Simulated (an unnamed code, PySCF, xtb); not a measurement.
Donors bound to Ga(Cl)3. All species are isolated molecules in the gas phase. One relaxed conformer stands for each flexible species; it need not be the lowest. Strings in code marks are SMILES.

Quantity: electronic binding energy of the ligand (relaxed singlet parts, no counterpoise or zero-point term), in eV.

Level 1: frozen-core CCSD(T)/cc-pVTZ // PBE-D3(BJ)/def2-SVP (unnamed code)
Level 2: PBE-D3(BJ)/def2-TZVP // PBE-D3(BJ)/def2-SVP (PySCF)
Level 3: HF/cc-pVTZ // PBE-D3(BJ)/def2-SVP (unnamed code)
Level 4: GFN2-xTB (xtb)

```json
[
 {"species": "NH3: [Ga(Cl)3(NH3)]", "level 1": "1.56", "level 2": "1.41", "level 3": "1.38", "level 4": "1.08"},
 {"species": "CH3CN: [Ga(Cl)3(CH3CN)]", "level 1": "1.05", "level 2": "0.89", "level 3": "0.90", "level 4": "0.99"},
 {"species": "H2O: [Ga(Cl)3(H2O)]", "level 1": "1.01", "level 2": "0.90", "level 3": "0.81", "level 4": "0.90"},
 {"species": "CH3OH: [Ga(Cl)3(CH3OH)]", "level 1": "1.17", "level 2": "1.00", "level 3": "0.93", "level 4": "0.94"},
 {"species": "O(CH3)2: [Ga(Cl)3(O(CH3)2)]", "level 1": "1.27", "level 2": "1.03", "level 3": "0.91", "level 4": "0.95"}
]
```
